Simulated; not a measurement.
Rock-salt AgCl: TA phonon frequency at L by level of theory

No measured value is used here.

```
level (code)     value (cm⁻¹)  cell (Å³/atom)
---------------  ------------  --------------
LDA               62           19.19
PBE               16           22.09
r²SCAN             …           21.31
```

Task: What belongs in the gaps?

Result: 
- r²SCAN, value (cm⁻¹): 63

Each level is taken at its own relaxed cell. Cutoffs differ between the levels. The program's density-functional and Hartree–Fock values are scalar-relativistic unless marked +SOC, with PAW data made under PBE.
